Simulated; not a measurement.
Cohesive energy (eV/atom) of solids drawn from the class of oxides, at two levels: PBE (PAW), and r²SCAN+rVV10 (PAW).

```json
[
 {"solid": "stishovite (SiO2)", "PBE": "6.19", "r²SCAN+rVV10": "6.47", "shift (eV/atom)": "+0.28"},
 {"solid": "rock-salt SrO", "PBE": "5.09", "r²SCAN+rVV10": "5.44", "shift (eV/atom)": "+0.35"},
 {"solid": "corundum (α-Al2O3)", "PBE": "6.23", "r²SCAN+rVV10": "6.58", "shift (eV/atom)": "+0.35"},
 {"solid": "corundum Cr₂O₃", "PBE": "5.50", "r²SCAN+rVV10": "5.70", "shift (eV/atom)": "+0.20"},
 {"solid": "anatase TiO₂ (metastable phase)", "PBE": "6.89", "r²SCAN+rVV10": "6.91", "shift (eV/atom)": "+0.02"},
 {"solid": "rutile TiO₂", "PBE": "6.86", "r²SCAN+rVV10": "6.91", "shift (eV/atom)": "+0.05"},
 {"solid": "rutile CrO₂", "PBE": "5.36", "r²SCAN+rVV10": "5.39", "shift (eV/atom)": "+0.03"}
]
```

The shifts run from +0.02 eV/atom to +0.35 eV/atom, with a median of +0.20 eV/atom.

Of 7 rows, r²SCAN+rVV10 is the larger in 7 and the smaller in 0.

The program's runs of these crystals have no spin polarisation, but for corundum Cr2O3, rutile CrO2.

Density-functional runs with spin start from opposed moments for corundum Cr2O3, parallel moments for rutile CrO2.

Free atoms are spin-polarised, in the lowest state found; at levels without +SOC their spin–orbit coupling is left out. Each level is taken at its own relaxed cell. The program's density-functional and Hartree–Fock values are scalar-relativistic unless marked +SOC, with PAW data made under PBE.
